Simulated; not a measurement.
This script drives the program through its Python package.

Script `conformers_c3h6n2.py`:
```python
import dft as az
from rdkit import Chem
from rdkit.Chem import AllChem

BASIS = "6-31G*"
XC = "PBE"
VDW = "d3bj"

rd = Chem.AddHs(Chem.MolFromSmiles("CC1N=C1N"))
ids = list(AllChem.EmbedMultipleConfs(rd, numConfs=20, randomSeed=359, pruneRmsThresh=0.4))
field = [energy for _, energy in AllChem.MMFFOptimizeMoleculeConfs(rd)]
distinct = {round(e, 2): i for i, e in zip(ids, field)}
chosen = sorted(distinct.items())[:5]
found = []
for force_field, index in chosen:
    geometry = az.Crystal.molecule()
    for atom, xyz in zip(rd.GetAtoms(), rd.GetConformer(index).GetPositions()):
        geometry = geometry.atom(atom.GetSymbol(), xyz.round(5).tolist())
    model = (
        geometry.calculation()
        .basis(gaussian=BASIS)
        .functional(XC, dispersion=VDW)
        .accuracy("high")
    )
    found.append(model.run().report["free_energy_ev"])
print("conformer   MMFF (kcal/mol)   this level (kJ/mol)")
for (force_field, index), e in zip(chosen, found):
    print(f"{index:9d} {force_field - chosen[0][0]:17.2f} {96.485332 * (e - min(found)):17.3f}")
```

It is started by `python conformers_c3h6n2.py`. How long does it take on 1 thread of Intel(R) Xeon(R) Platinum 8259CL CPU @ 2.50GHz (Skylake/Cascade Lake), on a shared host, and how much memory does it need?

It took about 16 s, with a peak of 0.37 GiB, for 2 runs of the engine.

Output of `python conformers_c3h6n2.py`:
```text
conformer   MMFF (kcal/mol)   this level (kJ/mol)
        1              0.00             0.079
        0              0.04             0.000
```

These settings explore the input space; basis and method may be short of convergence. The conformers keep their force-field geometries.

(Lines on the test bed's own set-up are left out of the output.)
